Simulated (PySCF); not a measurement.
# M06-2X/STO-3G run of MgO (magnesium oxide)

Aim: the vertical ionisation energy of MgO (magnesium oxide) at M06-2X/STO-3G, from 2 runs. Input form: a Python script.

The results are computed with PySCF 2.14.0.

7 further runs of the same task are left out: 7 set aside as unsound or not needed.

## (1) The structure to begin with

MgO has 2 atoms, charge 0, and is taken as a singlet. As SMILES, `[O]=[Mg]`. The shape comes from GFN2-xTB, which is rough for such elements, and wasn't checked as a minimum.

Bond lengths: O1–Mg2 1.642 Å.

## (2) A single-point energy at M06-2X/STO-3G

Input file input.py:

```python
from pyscf import gto, dft

mol = gto.M(
    atom='''
O      0.000000     0.000000     0.000000
Mg     0.000000     0.000000     3.102874
''',
    spin=0,
    unit='bohr',
    max_memory=1860,
    basis='sto-3g',
    verbose=3,
)

mf = dft.RKS(mol, xc='m06-2x')
mf.grids.level = 5
mf.conv_tol = 1e-10
mf.kernel()
if not mf.converged:
    mf = mf.newton().run(mf.mo_coeff, mf.mo_occ)

e_tot = mf.e_tot
print('E(%s) = %.9f' % ('M06-2X', e_tot))
```

Command:

```bash
$ OMP_NUM_THREADS=1 python input.py
```

Output:

```text
converged SCF energy = -271.581842734509
E(M06-2X) = -271.581842735
```

Wall time 2.7 s (1 thread of Intel Xeon Platinum 8259CL at 2.50GHz (Skylake/Cascade Lake), shared host); peak memory 0.16 GiB.

## (3) The doublet cation, same level

Input file job.py:

```python
from pyscf import gto, dft

molecule = gto.M(
    atom='O 0.000000 0.000000 0.000000; Mg 0.000000 0.000000 1.641970',
    spin=1,
    verbose=3,
    basis='sto-3g',
    max_memory=1860,
    charge=1,
)

calc0 = dft.UKS(molecule, xc='m06-2x')
calc0.grids.level = 5
calc0.conv_tol = 1e-10
calc0.kernel()
if not calc0.converged:
    calc0 = calc0.newton().run(calc0.mo_coeff, calc0.mo_occ)

e_final = calc0.e_tot
print('Final energy', e_final)
```

Command:

```bash
$ OMP_NUM_THREADS=1 python job.py
```

Output:

```text
converged SCF energy = -271.491665740474  <S^2> = 0.79006775  2S+1 = 2.0396742
Final energy -271.4916657404744
```

It took 5.7 s on 1 thread of Intel Xeon Platinum 8259CL at 2.50GHz (Skylake/Cascade Lake), shared host; peak memory 0.18 GiB.

## (4) What came out

At M06-2X/STO-3G:

| quantity | value |
| --- | --- |
| singlet MgO: total energy | -271.58184 Eh |
| singlet MgO: dipole moment | 5.16 D |
| singlet MgO: HOMO energy | -1.25 eV |
| singlet MgO: LUMO energy | 5.01 eV |
| singlet MgO: HOMO–LUMO gap | 6.27 eV |
| doublet cation: total energy | -271.49167 Eh |
| doublet cation: HOMO energy (highest over α and β) | -12.04 eV |
| doublet cation: LUMO energy (lowest over α and β) | -4.97 eV |
| doublet cation: ⟨S²⟩ | 0.790 |
| vertical ionisation energy (to the doublet cation), in doubt | 2.454 eV |

The vertical ionisation energy comes to 2.45 eV (57 kcal/mol). The negative HOMO energy of the first species, 1.25 eV, lies 1.20 eV below that difference. This value lies far from the orbital energy or is too small for a neutral ground state: the hole may sit in another orbital, or the first species is not in its lowest state. In a minimal basis such a difference can be off by several eV, whatever the method.
